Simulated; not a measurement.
Job for the program: R-BLYP/def2-TZVPPD on C3H6 (SMILES C=CC) with ghost functions. Files ending in .json are basis or fitting sets from the Basis Set Exchange.

Input:
```yaml
crystal:
  periodic: [false, false, false]
  atoms:
    - {symbol: C, position_ang: [1.41431267, -0.02724063, 3.78816110]}
    - {symbol: C, position_ang: [0.26373018, 0.54534597, 4.11860542]}
    - {symbol: C, position_ang: [-1.01518493, -0.18183879, 4.38251537]}
    - {symbol: H, position_ang: [1.50439024, -1.10361370, 3.69179026]}
    - {symbol: H, position_ang: [2.30680346, 0.55555344, 3.60094598]}
    - {symbol: H, position_ang: [0.22282692, 1.62846514, 4.20149203]}
    - {symbol: H, position_ang: [-1.79284456, 0.12836891, 3.67837786]}
    - {symbol: H, position_ang: [-0.88676239, -1.26139519, 4.29339334]}
    - {symbol: H, position_ang: [-1.39246076, 0.03830152, 5.38512996]}
basis:
  gaussian:
    orbitals: def2-TZVPPD.json
    ghost_atoms:
      - {symbol: C, position_ang: [-0.01675239, -0.47216050, 0.69100058]}
      - {symbol: O, position_ang: [-1.11399948, -0.44151384, 0.94078857]}
hamiltonian:
  xc: {name: BLYP}
scf: {lower_state_search: off}
```

Output:

```
WARN dft: RAYON_NUM_THREADS=1 ignored (pool sized by the plan → 1); use --threads N
Functional definition: BLYP
these checks for a lower state are left out or cut short: stability, starts, cluster_reference, orbital_swaps, neighbouring_geometries, increment
integrals: 0.19 GiB planned
1214 factors; their error is unknown
mean field: 1.60 GiB planned
mean field evaluation 1: about -3194.7165 eV, gradient 7.3e1 eV
mean field evaluation 2: about -3169.2152 eV, gradient 1.2e2 eV
mean field evaluation 4: about -3207.1452 eV, gradient 1.7e1 eV
mean field evaluation 8: about -3207.8654 eV, gradient 2.1e-1 eV
mean field evaluation 16: about -3207.8282 eV, gradient 1.6e-4 eV
mean field -3207.82823399 eV, -117.8855132549 hartree, gradient 4.0e-6 eV, S^2 0.000000; 0 other end points of the search recorded, 0 dependent functions left out
reference -3207.82860817 eV, -117.8855270060 hartree; 12, 12 occupied and 278, 278 virtual orbitals, 1214 factors
Total energy: -3207.82860817 eV, -117.8855270060 hartree
Checks for a lower state left out: stability, starts, cluster_reference, orbital_swaps, neighbouring_geometries, increment
```

Self-consistency was reached.

Cost: around 2.4 core-seconds (rough).
